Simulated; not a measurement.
The molecule Na₂, closed-shell singlet (the spin of the measured ground state).

| level | bond energy D_e (kcal/mol) |
|---|---|
| SVWN5/def2-TZVPP | 20.35 |
| PBE/def2-TZVPP | 17.84 |
| r2SCAN/def2-TZVPP | 13.84 |
| B97M-V/def2-TZVPP | 17.84 |
| B3LYP/def2-TZVPP | 17.03 |
| PBE0/def2-TZVPP | 15.94 |
| BHLYP/def2-TZVPP | 15.89 |
| CAM-B3LYP/def2-TZVPP | 16.28 |
| wB97X-V/def2-TZVPP | 16.03 |
| wB97M-V/def2-TZVPP | 18.40 |
| B2PLYP/def2-TZVPP | 16.39 |
| CCSD/def2-TZVPP | 16.18 |
| CCSD/def2-QZVPP | 17.73 |
| CCSD(T)/def2-TZVPP | 16.94 |
| CCSD(T)/def2-QZVPP | 18.55 |

The rows run from 13.84 (r2SCAN/def2-TZVPP) to 20.35 kcal/mol (SVWN5/def2-TZVPP). From def2-TZVPP to def2-QZVPP CCSD(T) changes by 1.61. The 11 functionals in def2-TZVPP without D3 or D4 span 6.51, from r2SCAN to SVWN5.

D_e counts from the fitted minimum to each atom's lowest state at the same level, without counterpoise. The singlet is restricted.

Correlated levels freeze the inner cores; with def2 sets outer-core shells near the valence are correlated too.

Doubts at one or more of the structures used: a restricted determinant that unrestricted orbitals would lower (CCSD/def2-TZVPP, CCSD/def2-QZVPP, CCSD(T)/def2-TZVPP, CCSD(T)/def2-QZVPP).

Codes used: unnamed code (Gaussian orbitals). Each number belongs to the level named beside it.

The program is a quantum-chemistry and plane-wave code.
